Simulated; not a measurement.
in.yaml

```yaml
crystal:
  periodic: [false, false, false]
  atoms:
    - {symbol: Ti, position_ang: [0.000300, 0.002749, 0.431657]}
    - {symbol: C, position_ang: [-0.000533, -0.013393, -1.385399]}
    - {symbol: H, position_ang: [0.047431, -0.877687, -2.010313]}
    - {symbol: H, position_ang: [-0.055346, 0.906707, -1.980511]}
basis:
  gaussian: {orbitals: STO-3G, fitting: {mean_field: def2-universal-jkfit}}
correlation: {method: fic_mrcisd_q_relaxed, electrons: outside_noble_gas, active_space: {window: {electrons: 10, orbitals: 7}}}
scf: {lower_state_search: full}
```

```sh
$ dft run in.yaml --threads 1 --pin off --events-out ev --progress --plain --max-ram 2393MiB
```

The program prints:

```
375 factors; integrals over basis functions are off by at most 1.1e-2 eV
mean field evaluation 1: about -23891.0014 eV, gradient 3.5e1 eV
mean field evaluation 2: about -23893.5791 eV, gradient 2.5e1 eV
mean field evaluation 4: about -23895.4274 eV, gradient 6.7e-1 eV
mean field evaluation 8: about -23895.4365 eV, gradient 1.6e-6 eV
mean field evaluation 16: about -23895.1336 eV, gradient 3.7e0 eV
mean field evaluation 32: about -23878.3291 eV, gradient 6.5e1 eV
mean field -23895.43653871 eV, -878.1410958890 hartree, gradient 1.6e-6 eV, S^2 0.000000; 3 other end points of the search recorded, 0 dependent functions left out; unrestricted orbitals would lower it
reference -23895.43653871 eV, -878.1410958890 hartree; 15, 15 occupied and 10, 10 virtual orbitals, 375 factors
state -23897.05146930 eV, -878.2004434934 hartree
contracted CI cycle   1: correlation -0.00000000 eV, -0.0000000000 hartree, residual 9.33e0 eV
contracted CI cycle   2: correlation -2.18680030 eV, -0.0803634288 hartree, residual 3.09e0 eV
contracted CI cycle   3: correlation -2.42906913 eV, -0.0892666440 hartree, residual 1.21e0 eV
contracted CI cycle   4: correlation -2.46396585 eV, -0.0905490747 hartree, residual 6.43e-1 eV
...
state -23897.05146930 eV, -878.2004434934 hartree; corrected -23899.79369857 eV, -878.3012185604 hartree
state -23896.28965960 eV, -878.1724475035 hartree
...
contracted CI cycle   2: correlation -2.85466595 eV, -0.1049070385 hartree, residual 2.96e0 eV
contracted CI cycle   3: correlation -3.10206315 eV, -0.1139987183 hartree, residual 1.08e0 eV
contracted CI cycle   4: correlation -3.13717714 eV, -0.1152891334 hartree, residual 4.53e-1 eV
contracted CI cycle   5: correlation -3.14379549 eV, -0.1155323532 hartree, residual 2.17e-1 eV
contracted CI cycle   6: correlation -3.14521163 eV, -0.1155843955 hartree, residual 7.75e-2 eV
contracted CI cycle   7: correlation -3.14539636 eV, -0.1155911841 hartree, residual 3.08e-2 eV
contracted CI cycle   8: correlation -3.14542656 eV, -0.1155922942 hartree, residual 1.41e-2 eV
contracted CI cycle   9: correlation -3.14543260 eV, -0.1155925159 hartree, residual 5.59e-3 eV
contracted CI cycle  10: correlation -3.14543349 eV, -0.1155925486 hartree, residual 2.05e-3 eV
contracted CI cycle  11: correlation -3.14543361 eV, -0.1155925530 hartree, residual 9.09e-4 eV
state -23896.28965960 eV, -878.1724475035 hartree; corrected -23899.74639937 eV, -878.2994803467 hartree
state -23897.05146930 eV, -878.2004434934 hartree; corrected -23899.79369857 eV, -878.3012185604 hartree
Total energy: -23899.79369857 eV, -878.3012185604 hartree
```

Natural occupations: 1.9999 1.9997 1.9992 1.9758 1.9108 0.0896 0.0250.

Ran on 1 thread of Arm Neoverse V1, shared host: 2.2 s wall, 0.14 GiB peak host memory.
